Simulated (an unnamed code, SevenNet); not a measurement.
# How the lattice parameter c of GaS (P6₃/mmc, No. 194) moves with the method

No measured value is used here.

| level (code) | value (Å) |
|---|---|
| SevenNet-0 | 17.403 |
| SevenNet-l3i5 | 17.144 |
| LDA (unnamed code) | 15.240 |
| PBE (unnamed code) | 17.667 |
| PBEsol (unnamed code) | 16.015 |
| PBE-D3(BJ) (unnamed code) | 15.451 |
| HSE06 (unnamed code) | 17.318 |

SevenNet-0 and SevenNet-l3i5: both are trained on PBE and PBE+U data without a dispersion term, and give a long c near PBE's. LDA: LDA has no dispersion term either, though it tends to give short spacings of layers, chains or molecules. PBE: for a layered or molecular solid the relaxed cell lies over 5 % above the published volume, where the minimum can be shallow. PBE, PBEsol, HSE06: the cell comes from a level without a dispersion term, which matters for the spacing of layers, chains or molecules. Cutoffs and k meshes differ between the levels. The unnamed code's density-functional and Hartree–Fock values are scalar-relativistic unless marked +SOC, with PAW data made under PBE.

Machine-learned potentials (SevenNet-0, SevenNet-l3i5) are trained on DFT data: a solid inside that data is no test of them.

The unnamed code is a program for electronic structure.
